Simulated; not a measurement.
Born–Oppenheimer molecular dynamics of BH3O (5 atoms, charge 0, multiplicity 1). It starts from a relaxed structure.

These are results of RKS CAM-B3LYP-D4/def2-SVP, not measurements.

```yaml
ensemble: NVT, Langevin thermostat
time_step: 0.25 fs
steps_asked: 250
set_temperature: 2000 K
friction: 0.001 /fs
seed: 633369
```

Frames 0.25 fs apart, positions in Å, forces in eV/Å.

Velocities at 37.5 fs (Å/ps):

```
B 0.32 -8.58 18.72
O -5.44 -1.99 -13.68
H -31.37 14.18 -11.52
H 4.98 -9.49 -25.40
H 13.90 -33.66 1.59
```

```xyz
5
Properties=species:S:1:pos:R:3:forces:R:3 time_fs=37.5 energy_less_start_eV=0.656 T=926
B 0.104 -0.544 0.076 0.78 2.99 3.20
O -0.188 0.192 1.254 4.05 -1.11 -3.49
H -1.057 0.025 1.381 -4.85 -0.69 1.60
H 1.103 -0.234 -0.359 1.99 0.33 -0.76
H -0.483 -1.309 -0.502 -1.97 -1.52 -0.55
5
Properties=species:S:1:pos:R:3:forces:R:3 time_fs=37.75 energy_less_start_eV=0.589 T=1050
B 0.104 -0.546 0.081 0.86 2.85 2.88
O -0.189 0.192 1.250 3.45 -1.16 -3.26
H -1.066 0.028 1.379 -4.25 -0.57 1.50
H 1.105 -0.236 -0.365 1.83 0.29 -0.67
H -0.480 -1.318 -0.501 -1.89 -1.42 -0.45
5
Properties=species:S:1:pos:R:3:forces:R:3 time_fs=38 energy_less_start_eV=0.510 T=1180
B 0.104 -0.548 0.086 0.95 2.68 2.51
O -0.191 0.191 1.247 2.65 -1.23 -2.98
H -1.078 0.031 1.377 -3.46 -0.42 1.36
H 1.108 -0.238 -0.372 1.64 0.24 -0.56
H -0.479 -1.328 -0.501 -1.77 -1.28 -0.33
5
Properties=species:S:1:pos:R:3:forces:R:3 time_fs=38.25 energy_less_start_eV=0.432 T=1321
B 0.104 -0.550 0.091 1.04 2.48 2.09
O -0.192 0.191 1.243 1.75 -1.29 -2.67
H -1.093 0.033 1.376 -2.57 -0.27 1.21
H 1.113 -0.239 -0.378 1.42 0.19 -0.43
H -0.478 -1.338 -0.501 -1.64 -1.11 -0.19
5
Properties=species:S:1:pos:R:3:forces:R:3 time_fs=38.5 energy_less_start_eV=0.362 T=1452
B 0.104 -0.551 0.097 1.12 2.25 1.64
O -0.193 0.190 1.239 0.80 -1.33 -2.34
H -1.108 0.035 1.376 -1.63 -0.12 1.04
H 1.118 -0.241 -0.385 1.19 0.13 -0.30
H -0.478 -1.349 -0.501 -1.49 -0.93 -0.05
5
Properties=species:S:1:pos:R:3:forces:R:3 time_fs=38.75 energy_less_start_eV=0.308 T=1544
B 0.104 -0.553 0.102 1.21 1.99 1.17
O -0.193 0.189 1.235 -0.12 -1.35 -1.99
H -1.125 0.037 1.376 -0.70 0.02 0.87
H 1.125 -0.243 -0.393 0.95 0.07 -0.16
H -0.479 -1.361 -0.501 -1.33 -0.72 0.11
5
Properties=species:S:1:pos:R:3:forces:R:3 time_fs=39 energy_less_start_eV=0.275 T=1589
B 0.104 -0.554 0.108 1.28 1.72 0.68
O -0.194 0.188 1.230 -0.97 -1.34 -1.64
H -1.143 0.038 1.377 0.14 0.13 0.70
H 1.131 -0.245 -0.400 0.72 0.01 -0.02
H -0.481 -1.374 -0.501 -1.17 -0.52 0.27
5
Properties=species:S:1:pos:R:3:forces:R:3 time_fs=39.25 energy_less_start_eV=0.261 T=1562
B 0.105 -0.555 0.114 1.36 1.43 0.19
O -0.196 0.187 1.226 -1.72 -1.29 -1.29
H -1.159 0.040 1.378 0.88 0.22 0.55
H 1.139 -0.246 -0.407 0.48 -0.05 0.12
H -0.483 -1.386 -0.501 -1.01 -0.31 0.42
5
Properties=species:S:1:pos:R:3:forces:R:3 time_fs=39.5 energy_less_start_eV=0.266 T=1523
B 0.105 -0.556 0.119 1.44 1.14 -0.29
O -0.197 0.186 1.222 -2.36 -1.22 -0.95
H -1.175 0.041 1.379 1.52 0.29 0.41
H 1.147 -0.248 -0.414 0.26 -0.11 0.26
H -0.486 -1.399 -0.501 -0.85 -0.11 0.56
5
Properties=species:S:1:pos:R:3:forces:R:3 time_fs=39.75 energy_less_start_eV=0.285 T=1496
B 0.105 -0.557 0.124 1.51 0.84 -0.77
O -0.198 0.186 1.218 -2.91 -1.11 -0.61
H -1.190 0.042 1.381 2.06 0.34 0.28
H 1.155 -0.250 -0.420 0.04 -0.16 0.40
H -0.489 -1.412 -0.500 -0.70 0.09 0.70
5
Properties=species:S:1:pos:R:3:forces:R:3 time_fs=40 energy_less_start_eV=0.316 T=1467
B 0.106 -0.559 0.130 1.58 0.55 -1.23
O -0.199 0.185 1.213 -3.36 -0.98 -0.28
H -1.204 0.044 1.384 2.50 0.37 0.16
H 1.163 -0.252 -0.427 -0.16 -0.20 0.52
H -0.493 -1.424 -0.498 -0.56 0.27 0.82
5
Properties=species:S:1:pos:R:3:forces:R:3 time_fs=40.25 energy_less_start_eV=0.356 T=1408
B 0.106 -0.560 0.135 1.64 0.25 -1.68
O -0.200 0.184 1.209 -3.74 -0.83 0.05
H -1.217 0.047 1.386 2.87 0.39 0.06
H 1.172 -0.255 -0.433 -0.35 -0.24 0.64
H -0.497 -1.437 -0.497 -0.42 0.44 0.93
```

Of the whole run (62 fs, mean temperature of the second half 1281 K): The mean temperature of the second half is 36 % below the set value. A run of 0.062 ps of so small a system gives no equilibrium averages.

Run time: 2.1 min on 1 thread of AMD EPYC 7R43 64-Core Processor (Zen 3), on a shared host, peak memory 0.1 GiB.
